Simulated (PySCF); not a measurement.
These 5 structures share the formula C3H4F2. Method: PySCF, PBE0-D3(BJ)/def2-SVP geometry optimisation, gas phase. One conformer each; no zero-point energy, no entropy. No frequencies were run at this level. Point groups hold within 0.08 Å.

Question: Order them by energy at this level, lowest first, and give relative energies in kJ/mol.
A. `C/C(F)=C\F`
B. `[F:1]/[CH:2]=[CH:3]/[CH2:4][F:5]` with C2–C3–C4–F5 0°
C. `FC1(F)CC1`
D. `[CH2:1]=[CH:2][CH:3]([F:4])[F:5]` with C1–C2–C3–F4 7°
E. `[CH2:1]=[C:2]([F:3])[CH2:4][F:5]` with C1–C2–C4–F5 0°

Answer: D (0.0), C (12.3), A (15.6), E (22.2), B (31.4).

As drawn, the lowest has two fluorines on one carbon, which the highest lacks. Neighbours about 10 kJ/mol apart or less (FC1(F)CC1 and C/C(F)=C\F; C/C(F)=C\F and C=C(F)CF; C=C(F)CF and F/C=C/CF) can change places with a better method, another conformer or zero-point energy.

```json
{"SMILES": "C=CC(F)F", "E (Eh)": "-315.81608", "E rel (kJ/mol)": "0.0", "dipole (D)": "1.99", "point group": "C1", "A, B, C (MHz)": "8981, 4216, 3125"}
{"SMILES": "FC1(F)CC1", "E (Eh)": "-315.81140", "E rel (kJ/mol)": "12.3", "dipole (D)": "1.99", "point group": "C2v", "A, B, C (MHz)": "7255, 5604, 4264"}
{"SMILES": "C/C(F)=C\\F", "E (Eh)": "-315.81015", "E rel (kJ/mol)": "15.6", "dipole (D)": "0.65", "point group": "Cs", "A, B, C (MHz)": "9044, 3812, 2728"}
{"SMILES": "C=C(F)CF", "E (Eh)": "-315.80763", "E rel (kJ/mol)": "22.2", "dipole (D)": "0.45", "point group": "Cs", "A, B, C (MHz)": "9557, 3828, 2781"}
{"SMILES": "F/C=C/CF", "E (Eh)": "-315.80412", "E rel (kJ/mol)": "31.4", "dipole (D)": "1.60", "point group": "Cs", "A, B, C (MHz)": "16178, 2574, 2252"}
```

Time and hardware: 5 timed runs behind this (PBE0-D3(BJ)/def2-SVP geometry optimisation; inputs of 9 atoms) took 12 to 24 s of wall time each (median 19 s), on one thread of Arm Neoverse V1 or Intel Xeon 6975P-C (where recorded). Some hosts were shared with other jobs.
